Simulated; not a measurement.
Input file for the program: R-SVWN5/def2-TZVPPD on H2S (SMILES S) with ghost functions. Files ending in .json are basis or fitting sets from the Basis Set Exchange.

Input:
```yaml
crystal:
  periodic: [false, false, false]
  atoms:
    - {symbol: S, position_ang: [0.14783482, 0.12317471, -0.19878010]}
    - {symbol: H, position_ang: [0.90338942, 0.48977931, 0.84802223]}
    - {symbol: H, position_ang: [-0.29284410, -0.97515933, 0.43460213]}
basis:
  gaussian:
    orbitals: def2-TZVPPD.json
    ghost_atoms:
      - {symbol: C, position_ang: [-0.81683439, -0.15755157, 3.74826434]}
      - {symbol: C, position_ang: [0.70880774, -0.12259323, 3.75575161]}
      - {symbol: H, position_ang: [-1.21600722, 0.12116974, 2.77139109]}
      - {symbol: H, position_ang: [-1.23114247, 0.53606528, 4.48232986]}
      - {symbol: H, position_ang: [-1.19151499, -1.15437610, 3.98943859]}
      - {symbol: H, position_ang: [1.12897335, -0.82886374, 3.03627851]}
      - {symbol: H, position_ang: [1.10872887, -0.38300713, 4.73755101]}
      - {symbol: H, position_ang: [1.08404337, 0.87184339, 3.50368942]}
hamiltonian:
  xc: {name: SVWN5}
scf: {lower_state_search: off}
```

The head of its log:

```
WARN dft: RAYON_NUM_THREADS=1 ignored (pool sized by the plan → 1); use --threads N
Functional definition: SVWN5
these checks for a lower state are left out or cut short: stability, starts, cluster_reference, orbital_swaps, neighbouring_geometries, increment
integrals: 0.16 GiB planned
1060 factors; their error is unknown
mean field: 1.24 GiB planned
mean field evaluation 1: about -10829.6088 eV, gradient 1.8e1 eV
mean field evaluation 2: about -10829.4155 eV, gradient 2.2e1 eV
```

Predict the final total energy.

-398.0135 hartree.
